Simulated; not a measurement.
Worked example: the barrier

An elementary step of C2H4ClF, closed shell (C₂H₄ClF (FCCCl) → C₂H₃Cl (C=CCl) + HF; bonds formed: F1–H8; bonds broken: F1–C2, C5–H8). “Start” is the structure reached by relaxing down from the saddle towards the reactants; PBE0-D4/def2-TZVP structures. The saddle:

F1  (-1.671, -0.551, -0.138)
C2  (0.182, -0.602, -0.380)
H3  (0.139, -0.533, -1.459)
H4  (0.280, -1.591, 0.050)
C5  (0.403, 0.523, 0.417)
Cl6  (0.743, 2.059, -0.334)
H7  (0.840, 0.413, 1.401)
H8  (-0.915, 0.282, 0.443)
(Å)

Basis: def2-TZVPP and def2-QZVPP; cores frozen in the correlated methods.

Energies in eV:

| quantity | saddle | start |
| --- | --- | --- |
| Hartree–Fock, triple zeta (X = 3) | -17332.40645 | -17335.95905 |
| Hartree–Fock, quadruple zeta (X = 4) | -17332.97856 | -17336.52717 |
| MP2 correlation, X = 3 | -21.97740 | -21.29289 |
| MP2 correlation, X = 4 | -23.80875 | -23.09897 |
| CCSD(T) correlation, X = 3 | -23.76998 | -23.12392 |

**Question.** Work out the barrier at the basis limit: extrapolate Hartree–Fock as E(X) = E∞ + A exp(−7.88 √X) and the MP2 correlation as E(X) = E∞ + B X^−2.97 (the exponents that Neese and Valeev fitted for def2-TZVPP and QZVPP), then add CCSD(T) − MP2 in triple zeta.

**Answer.** Each step is linear, so take the differences first (saddle − start): Hartree–Fock 3.55260 (X = 3) and 3.54861 (X = 4); MP2 correlation -0.68451 and -0.70978; CCSD(T) correlation -0.64606.
Two points give E∞ = E(4) + w [E(4) − E(3)], with w = 1/(exp(7.88 (2 − √3)) − 1) = 0.1377 for Hartree–Fock and w = 1/((4/3)^2.97 − 1) = 0.7407 for the correlation.
Hartree–Fock: 3.54861 + 0.1377 × (-0.00399) = 3.5481 eV.
MP2 correlation: -0.70978 + 0.7407 × (-0.02527) = -0.7285 eV.
CCSD(T) − MP2: -0.64606 − (-0.68451) = 0.0384 eV.
Sum: 3.5481 + (-0.7285) + 0.0384 = 2.8580 eV, or 65.91 kcal/mol. Plain CCSD(T) in triple zeta gives 2.9065 eV, so the larger basis shifts the result by -0.0485 eV.

No T1 diagnostic of these runs exceeds 0.019.

For scale, one of the runs: CCSD(T)/def2-TZVPP, 191 basis functions, launched by `dft run in.yaml --threads 2 --pin off --events-out ev --progress --plain --max-ram 4352MiB`. Time: 58 s of wall clock on 2 CPU threads of an Arm Neoverse V2; the host was shared. Peak host memory: 2.2 GiB.
